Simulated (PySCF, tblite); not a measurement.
# C₂H₇N₂+: diradical character

Wanted: diradical character for C₂H₇N₂+ (`CN(C)[NH+]`).

Programs: tblite 0.8.0 and PySCF 2.14.0, with routines of our own; each step states its level. All values are computed. Atoms count from 0.

## 1. The starting structure

11 atoms, charge 1, high-spin multiplicity 3; geometry from: distance geometry.

## 2. Geometry optimisation with GFN2-xTB, multiplicity 3

Job settings and geometry (Å):

```
{"job": {"kind": "relax", "method": "GFN2-xTB"}, "charge": 1, "multiplicity": 3}
N     -0.591200     1.543400    -0.385900
N     -0.084000     0.331000    -0.050700
C      1.299800     0.181800     0.148700
C     -0.901300    -0.813200    -0.139900
H     -1.424900     1.723600     0.234900
H      1.712700     0.932200     0.870600
H      1.491500    -0.855300     0.527000
H      1.908200     0.268700    -0.785900
H     -1.892900    -0.585600     0.324800
H     -1.049000    -1.086800    -1.207500
H     -0.469100    -1.639600     0.463900
```

The run is started by

```sh
$ OMP_NUM_THREADS=1 python exch_run.py task.json out
```

This one command runs all jobs of the session in turn.

Output:

```text
step      E/eV     max force
  0    -356.05285    2.721
  1    -356.24679    1.365
  2    -356.30948    0.890
  3    -356.35132    0.757
  4    -356.38670    0.586
  5    -356.40158    0.370
  6    -356.42020    0.404
  7    -356.43260    0.369
  8    -356.44406    0.326
  9    -356.45465    0.255
 10    -356.46639    0.351
 11    -356.47814    0.355
 12    -356.49087    0.353
 13    -356.50188    0.276
 14    -356.50971    0.234
 15    -356.51400    0.166
 16    -356.51571    0.171
 17    -356.51722    0.117
 18    -356.51843    0.082
 19    -356.51988    0.115
 20    -356.52084    0.106
 21    -356.52179    0.088
 22    -356.52257    0.095
 23    -356.52357    0.109
 24    -356.52462    0.098
 25    -356.52540    0.074
 26    -356.52581    0.050
 27    -356.52608    0.044
 28    -356.52635    0.050
 29    -356.52660    0.036
 30    -356.52676    0.039
 31    -356.52688    0.042
 32    -356.52703    0.043
 33    -356.52726    0.054
 34    -356.52756    0.054
 35    -356.52794    0.060
 36    -356.52848    0.072
 37    -356.52940    0.102
 38    -356.53092    0.143
 39    -356.53309    0.164
 40    -356.53590    0.175
 41    -356.53899    0.170
 42    -356.54176    0.138
 43    -356.54329    0.195
 44    -356.53882    0.320
 45    -356.54565    0.072
 46    -356.54638    0.058
 47    -356.54731    0.114
 48    -356.54776    0.061
 49    -356.54816    0.043
 50    -356.54861    0.027
 51    -356.54872    0.022
 52    -356.54877    0.019
```

Relaxation path: (not every step is listed)

```csv
step,energy from step 0 (eV),largest force (eV/Å)
0,0.0000,2.7210
1,-0.1939,1.3647
2,-0.2566,0.8895
3,-0.2985,0.7574
4,-0.3339,0.5857
5,-0.3487,0.3699
6,-0.3674,0.4043
7,-0.3798,0.3686
8,-0.3912,0.3262
11,-0.4253,0.3545
14,-0.4569,0.2343
17,-0.4644,0.1173
20,-0.4680,0.1058
23,-0.4707,0.1093
26,-0.4730,0.0505
29,-0.4737,0.0357
32,-0.4742,0.0433
35,-0.4751,0.0605
38,-0.4781,0.1427
41,-0.4861,0.1698
44,-0.4860,0.3196
47,-0.4945,0.1139
48,-0.4949,0.0613
49,-0.4953,0.0433
50,-0.4958,0.0273
51,-0.4959,0.0225
52,-0.4959,0.0193
```

Distances of close pairs at the start and the end, largest changes first:

```csv
bond,before (Å),after (Å),change (Å)
N0–N1,1.356,1.285,-0.071
N1–C2,1.406,1.440,+0.034
N0–H4,1.055,1.022,-0.033
N1–C3,1.409,1.442,+0.033
C2–H5,1.120,1.090,-0.030
C3–H8,1.118,1.090,-0.028
C2–H6,1.120,1.093,-0.028
C2–H7,1.119,1.097,-0.021
```

The end geometry stands in the next job.

## 3. Geometry optimisation at PBE0-D3(BJ)/def2-SVP, multiplicity 3

Job settings and geometry (Å):

```
{"job": {"kind": "geom", "xc": "PBE0", "basis": "def2-SVP", "d3": "d3bj", "grid": 1, "mult": 3}, "charge": 1, "multiplicity": 3}
N     -0.700078     1.440249    -0.120821
N     -0.152626     0.296304     0.086229
C      1.284232     0.206416     0.088889
C     -0.928273    -0.884644    -0.200651
H     -1.093859     2.005408     0.633808
H      1.721922     1.121664     0.488165
H      1.578199    -0.645746     0.706475
H      1.672226     0.055068    -0.926326
H     -1.993223    -0.651305    -0.214772
H     -0.648218    -1.310496    -1.170840
H     -0.729653    -1.627377     0.577917
```

Output:

```text
step   0  E = -189.18022497  max force = 0.018554
step   1  E = -189.18204203  max force = 0.005945
step   2  E = -189.18217391  max force = 0.003680
step   3  E = -189.18228683  max force = 0.001133
step   4  E = -189.18229699  max force = 0.000403
optimisation converged
```

Run time: 30 s. Hardware: 1 thread of Arm Neoverse N1, shared host; peak memory 0.36 GiB.

Along the way:

```csv
step,energy from step 0 (eV),largest force component (eV/Å)
0,0.0000,0.9541
1,-0.0494,0.3057
2,-0.0530,0.1892
3,-0.0561,0.0583
4,-0.0564,0.0207
```

Close pairs (by a distance rule), those that changed most:

```csv
bond,before (Å),after (Å),change (Å)
N0–N1,1.285,1.306,+0.021
N1–C2,1.440,1.459,+0.019
N0–H4,1.022,1.039,+0.018
N1–C3,1.442,1.459,+0.017
C2–H5,1.090,1.097,+0.007
C3–H9,1.096,1.103,+0.007
C3–H8,1.090,1.097,+0.007
C2–H6,1.093,1.099,+0.006
```

The final coordinates are the input of the step that follows.

```csv
at the end point,value
point group (found at 0.08 Å tolerance),C1
⟨S²⟩,2.006
```

## 4. Optimising the geometry at PBE0-D3(BJ)/def2-SVP, multiplicity 1 (broken symmetry allowed)

Job settings and geometry (Å):

```
{"job": {"kind": "geom", "xc": "PBE0", "basis": "def2-SVP", "d3": "d3bj", "grid": 1, "mult": 1, "from_first": true, "bs": true}, "charge": 1, "multiplicity": 1}
N     -0.697535     1.455243    -0.162836
N     -0.148833     0.289159     0.048468
C      1.307338     0.218200     0.092989
C     -0.952001    -0.902447    -0.204422
H     -1.064261     1.961962     0.667342
H      1.712482     1.152737     0.501492
H      1.582751    -0.632670     0.731312
H      1.693310     0.059367    -0.928242
H     -2.017235    -0.641048    -0.194832
H     -0.677448    -1.319369    -1.187683
H     -0.727921    -1.635592     0.584485
```

Output:

```text
step   0  E = -189.17587465  max force = 0.006789
step   1  E = -189.17612260  max force = 0.005293
step   2  E = -189.17645327  max force = 0.005951
step   3  E = -189.18205502  max force = 0.031760
step   4  E = -189.23218671  max force = 0.093886
step   5  E = -189.24031022  max force = 0.027452
step   6  E = -189.25359393  max force = 0.005605
step   7  E = -189.25390319  max force = 0.007929
step   8  E = -189.25387073  max force = 0.008813
step   9  E = -189.25416671  max force = 0.004459
step  10  E = -189.25433555  max force = 0.001437
step  11  E = -189.25451789  max force = 0.001126
step  12  E = -189.25471380  max force = 0.000906
step  13  E = -189.25483772  max force = 0.000239
step  14  E = -189.25483994  max force = 0.000086
optimisation converged
```

Wall time 92 s (1 thread of Arm Neoverse N1, shared host); peak memory 0.38 GiB.

Along the way:

```csv
step,energy from step 0 (eV),largest force component (eV/Å)
0,0.0000,0.3491
1,-0.0067,0.2722
2,-0.0157,0.3060
3,-0.1682,1.6332
4,-1.5323,4.8278
5,-1.7534,1.4116
6,-2.1148,0.2882
7,-2.1233,0.4077
8,-2.1224,0.4532
9,-2.1304,0.2293
10,-2.1350,0.0739
11,-2.1400,0.0579
12,-2.1453,0.0466
13,-2.1487,0.0123
14,-2.1488,0.0044
```

Distances of close pairs at the start and the end, largest changes first:

```csv
bond,before (Å),after (Å),change (Å)
N0–N1,1.306,1.224,-0.082
N1–C3,1.459,1.466,+0.007
N1–C2,1.459,1.464,+0.005
N0–H4,1.039,1.034,-0.005
C3–H9,1.103,1.100,-0.003
C2–H7,1.103,1.100,-0.003
C2–H5,1.097,1.095,-0.003
C2–H6,1.099,1.100,+0.001
```

The end geometry:

```xyz
11
C2H7N2
N    -0.5378    1.5062    0.3220
N    -0.0977    0.3902    0.0799
C     1.3548    0.2087    0.0588
C    -0.9165   -0.7949   -0.1920
H    -1.5721    1.4989    0.3037
H     1.8255    1.1642    0.3123
H     1.6154   -0.5751    0.7846
H     1.6436   -0.1249   -0.9489
H    -1.9782   -0.5198   -0.1944
H    -0.6172   -1.2062   -1.1668
H    -0.7092   -1.5417    0.5888
```

```csv
at the end point,value
⟨S²⟩,0.000
```

## 5. Diradical character: CASSCF and SC-NEVPT2/def2-SVP (2,2), geometry of multiplicity 3

The job, as its differences from that of step 4:

```diff
@@ -1,2 +1,2 @@
-{"job": {"kind": "geom", "xc": "PBE0", "basis": "def2-SVP", "d3": "d3bj", "grid": 1, "mult": 1, "from_first": true, "bs": true}, "charge": 1, "multiplicity": 1}
+{"job": {"kind": "cas", "basis": "def2-SVP", "active": "magnetic"}, "charge": 1, "high_spin_multiplicity": 3}
 N     -0.697535     1.455243    -0.162836
```

Level: CASSCF and SC-NEVPT2/def2-SVP spin states, gas phase.

Output:

```text
start orbitals: natural orbitals of the high-spin HF determinant (converged)
active space: 2 electrons in 2 orbitals, 15 closed; orbitals optimised for multiplicities 3 1
macro   0  E = -188.2086913636  dE =  0.000e+00  |g| = 8.112e-02
macro   1  E = -188.2104644134  dE = -1.773e-03  |g| = 4.176e-02
macro   2  E = -188.2112709449  dE = -8.065e-04  |g| = 2.903e-02
macro   3  E = -188.2114647420  dE = -1.938e-04  |g| = 1.883e-02
macro   4  E = -188.2115250639  dE = -6.032e-05  |g| = 3.632e-03
macro   5  E = -188.2115283615  dE = -3.298e-06  |g| = 1.175e-03
macro   6  E = -188.2115286510  dE = -2.895e-07  |g| = 3.847e-04
macro   7  E = -188.2115287003  dE = -4.931e-08  |g| = 1.574e-04
CASSCF converged, mean energy = -188.2115287003
2S+1 = 3  root 0  E(CAS) = -188.21785124  E(NEVPT2) = -188.78576390  occupations 1.000 1.000
2S+1 = 1  root 0  E(CAS) = -188.20520616  E(NEVPT2) = -188.77623957  occupations 1.005 0.995
2S+1 = 1  root 1  E(CAS) = -187.96760176  E(NEVPT2) = -188.86938452  occupations 1.698 0.302
2S+1 = 1  root 2  E(CAS) = -187.94994003  E(NEVPT2) = -188.71114552  occupations 1.698 0.302
D(spin-spin) = -0.1886 cm-1, E/D = 0.226
D(spin-orbit) = 0.0447 cm-1, D(total) = -0.1758 cm-1, E/D = 0.303
```

It took 3.6 s on 1 thread of Arm Neoverse N1, shared host; peak memory 0.38 GiB.


Mulliken spin populations of the high-spin state:

```csv
atom,value (e)
N0,1.07
N1,0.79
C2,0.02
C3,0.02
H4,0.04
H5,0.00
H6,0.01
H7,0.02
H8,0.00
H9,0.02
H10,0.01
```

The fields below are evaluated on a grid from the run's orbitals.

The spin density lies nearest to N0 48 %; N1 37 %; H4 6 %.

## 6. Diradical character: CASSCF and SC-NEVPT2/def2-SVP (2,2), geometry of multiplicity 3

The job, as its differences from that of step 5:

```diff
@@ -1,2 +1,2 @@
-{"job": {"kind": "cas", "basis": "def2-SVP", "active": "magnetic"}, "charge": 1, "high_spin_multiplicity": 3}
+{"job": {"kind": "cas", "basis": "def2-SVP", "active": "natural", "max": 4, "thr": 0.006, "orbitals": "low"}, "charge": 1, "high_spin_multiplicity": 3}
 N     -0.697535     1.455243    -0.162836
```

Level: CASSCF and SC-NEVPT2/def2-SVP spin states, gas phase.

Output:

```text
start orbitals: natural orbitals of the high-spin HF determinant (converged)
active space: 2 electrons in 2 orbitals, 15 closed; orbitals optimised for multiplicities 1
macro   0  E = -188.1982648538  dE =  0.000e+00  |g| = 1.497e-01
macro   1  E = -188.2037830649  dE = -5.518e-03  |g| = 7.103e-02
macro   2  E = -188.2055013306  dE = -1.718e-03  |g| = 4.591e-02
macro   3  E = -188.2059815490  dE = -4.802e-04  |g| = 2.315e-02
macro   4  E = -188.2060577408  dE = -7.619e-05  |g| = 5.237e-03
macro   5  E = -188.2060634174  dE = -5.677e-06  |g| = 1.665e-03
macro   6  E = -188.2060641783  dE = -7.610e-07  |g| = 7.975e-04
macro   7  E = -188.2060645859  dE = -4.075e-07  |g| = 7.327e-04
macro   8  E = -188.2060650616  dE = -4.757e-07  |g| = 1.003e-03
macro   9  E = -188.2060662209  dE = -1.159e-06  |g| = 1.654e-03
macro  10  E = -188.2060687019  dE = -2.481e-06  |g| = 2.647e-03
macro  11  E = -188.2060740581  dE = -5.356e-06  |g| = 4.018e-03
...
macro  34  E = -188.2065723350  dE = -4.493e-06  |g| = 2.787e-03
macro  35  E = -188.2065810833  dE = -8.748e-06  |g| = 4.568e-03
macro  36  E = -188.2065979111  dE = -1.683e-05  |g| = 6.887e-03
macro  37  E = -188.2066197812  dE = -2.187e-05  |g| = 8.163e-03
macro  38  E = -188.2066434271  dE = -2.365e-05  |g| = 5.937e-03
macro  39  E = -188.2066582344  dE = -1.481e-05  |g| = 2.003e-03
macro  40  E = -188.2066596290  dE = -1.395e-06  |g| = 1.150e-03
macro  41  E = -188.2066600856  dE = -4.567e-07  |g| = 6.482e-04
macro  42  E = -188.2066602423  dE = -1.567e-07  |g| = 3.673e-04
macro  43  E = -188.2066602773  dE = -3.502e-08  |g| = 1.832e-04
CASSCF converged, mean energy = -188.2066602773
2S+1 = 3  root 0  E(CAS) = -188.13426894  E(NEVPT2) = -188.70548708  occupations 1.000 1.000
2S+1 = 1  root 0  E(CAS) = -188.20666028  E(NEVPT2) = -188.77326353  occupations 1.723 0.277
2S+1 = 1  root 1  E(CAS) = -187.77262592  E(NEVPT2) = -188.75364385  occupations 1.078 0.922
2S+1 = 1  root 2  E(CAS) = -187.68241740  E(NEVPT2) = -188.61868581  occupations 1.726 0.274
D(spin-spin) = -0.4388 cm-1, E/D = 0.082
D(spin-orbit) = 0.0087 cm-1, D(total) = -0.4354 cm-1, E/D = 0.081
```

It took 3.5 s on 1 thread of Arm Neoverse N1, shared host; peak memory 0.38 GiB.

J and the spin gap of this run are not to be taken as properties: the orbitals were optimised for multiplicity 1 alone, so the other state lies too high.

## 7. Diradical character: HF/def2-SVP, geometry of multiplicity 3

The job, as its differences from that of step 6:

```diff
@@ -1,2 +1,2 @@
-{"job": {"kind": "cas", "basis": "def2-SVP", "active": "natural", "max": 4, "thr": 0.006, "orbitals": "low"}, "charge": 1, "high_spin_multiplicity": 3}
+{"job": {"kind": "bs", "xc": "HF", "basis": "def2-SVP", "rks": true, "grid": 1}, "charge": 1, "high_spin_multiplicity": 3}
 N     -0.697535     1.455243    -0.162836
```

Level: HF/def2-SVP high-spin, broken-symmetry and restricted single points, gas phase.

Output:

```text
high-spin state, multiplicity 3
final grid: 82008 points
cycle   1  E = -188.0620443572  dE =  8.368e-01  |g| = 4.922e-01  |ddm| = 2.227e+00
cycle   2  E = -188.1953416197  dE = -1.333e-01  |g| = 2.400e-01  |ddm| = 7.358e-01
cycle   3  E = -188.2236798873  dE = -2.834e-02  |g| = 6.919e-02  |ddm| = 2.214e-01
cycle   4  E = -188.2280471931  dE = -4.367e-03  |g| = 2.648e-02  |ddm| = 1.020e-01
cycle   5  E = -188.2289383919  dE = -8.912e-04  |g| = 1.266e-02  |ddm| = 4.077e-02
cycle   6  E = -188.2292290432  dE = -2.907e-04  |g| = 6.120e-03  |ddm| = 2.418e-02
cycle   7  E = -188.2293246280  dE = -9.558e-05  |g| = 3.622e-03  |ddm| = 1.542e-02
cycle   8  E = -188.2293598859  dE = -3.526e-05  |g| = 1.752e-03  |ddm| = 1.110e-02
cycle   9  E = -188.2293703478  dE = -1.046e-05  |g| = 8.234e-04  |ddm| = 7.190e-03
cycle  10  E = -188.2293725695  dE = -2.222e-06  |g| = 3.383e-04  |ddm| = 3.642e-03
cycle  11  E = -188.2293729306  dE = -3.611e-07  |g| = 9.839e-05  |ddm| = 1.688e-03
cycle  12  E = -188.2293729522  dE = -2.157e-08  |g| = 3.253e-05  |ddm| = 3.528e-04
cycle  13  E = -188.2293729540  dE = -1.878e-09  |g| = 1.325e-05  |ddm| = 8.157e-05
converged SCF energy = -188.2293729540

broken-symmetry state, M_S = 0, start: spins of the second site flipped
final grid: 37904 points
cycle   1  E = -188.2213542407  dE = -1.275e-02  |g| = 5.119e-02  |ddm| = 1.371e-01
cycle   2  E = -188.2236640850  dE = -2.310e-03  |g| = 2.632e-02  |ddm| = 6.075e-02
cycle   3  E = -188.2247349248  dE = -1.071e-03  |g| = 1.259e-02  |ddm| = 5.099e-02
cycle   4  E = -188.2249616706  dE = -2.267e-04  |g| = 6.656e-03  |ddm| = 2.115e-02
cycle   5  E = -188.2250632187  dE = -1.015e-04  |g| = 1.979e-03  |ddm| = 2.076e-02
cycle   6  E = -188.2250732660  dE = -1.005e-05  |g| = 7.345e-04  |ddm| = 8.744e-03
cycle   7  E = -188.2250745993  dE = -1.333e-06  |g| = 4.522e-04  |ddm| = 2.134e-03
cycle   8  E = -188.2250753160  dE = -7.167e-07  |g| = 2.851e-04  |ddm| = 1.505e-03
cycle   9  E = -188.2250757132  dE = -3.972e-07  |g| = 2.308e-04  |ddm| = 9.996e-04
cycle  10  E = -188.2250761026  dE = -3.894e-07  |g| = 1.783e-04  |ddm| = 1.213e-03
cycle  11  E = -188.2250764825  dE = -3.799e-07  |g| = 9.979e-05  |ddm| = 1.809e-03
cycle  12  E = -188.2250766128  dE = -1.303e-07  |g| = 2.671e-05  |ddm| = 1.589e-03
cycle  13  E = -188.2250766157  dE = -2.865e-09  |g| = 1.182e-05  |ddm| = 1.914e-04
converged SCF energy = -188.2250766157

<S^2> high spin = 2.0188, broken symmetry = 1.0307
E(HS) - E(BS) = -942.94 cm-1
J_noodleman = 942.94 cm-1
J_unprojected = 471.47 cm-1
J_yamaguchi = 954.24 cm-1

restricted closed-shell singlet
final grid: 37904 points
cycle   1  E = -188.0247587838  dE = -1.667e-02  |g| = 7.803e-01  |ddm| = 1.067e+00
cycle   2  E = -188.0388105797  dE = -1.405e-02  |g| = 7.091e-01  |ddm| = 1.019e+00
cycle   3  E = -188.1453316455  dE = -1.065e-01  |g| = 3.402e-02  |ddm| = 4.942e-01
cycle   4  E = -188.1459957746  dE = -6.641e-04  |g| = 1.827e-02  |ddm| = 4.981e-02
cycle   5  E = -188.1462599570  dE = -2.642e-04  |g| = 6.199e-03  |ddm| = 4.266e-02
cycle   6  E = -188.1462946661  dE = -3.471e-05  |g| = 1.096e-03  |ddm| = 1.923e-02
cycle   7  E = -188.1462957909  dE = -1.125e-06  |g| = 2.555e-04  |ddm| = 3.440e-03
cycle   8  E = -188.1462958565  dE = -6.564e-08  |g| = 1.356e-04  |ddm| = 5.496e-04
cycle   9  E = -188.1462958862  dE = -2.969e-08  |g| = 9.643e-05  |ddm| = 3.421e-04
cycle  10  E = -188.1462959128  dE = -2.655e-08  |g| = 7.945e-05  |ddm| = 3.909e-04
cycle  11  E = -188.1462959366  dE = -2.387e-08  |g| = 7.117e-05  |ddm| = 4.002e-04
cycle  12  E = -188.1462959748  dE = -3.818e-08  |g| = 5.833e-05  |ddm| = 7.447e-04
cycle  13  E = -188.1462960365  dE = -6.166e-08  |g| = 2.286e-05  |ddm| = 2.002e-03
cycle  14  E = -188.1462960446  dE = -8.094e-09  |g| = 5.223e-06  |ddm| = 9.046e-04
converged SCF energy = -188.1462960446
```

Run time: 2.3 s. Hardware: 1 thread of Arm Neoverse N1, shared host; peak memory 0.38 GiB.

From this job:

```csv
quantity,value
J (Yamaguchi),954 cm⁻¹
"low less high spin, projected",5.5 kcal/mol
closed shell less high spin (no spin gap: the broken-symmetry state lies far lower),52.1 kcal/mol
```

[end of part 1 of 4]
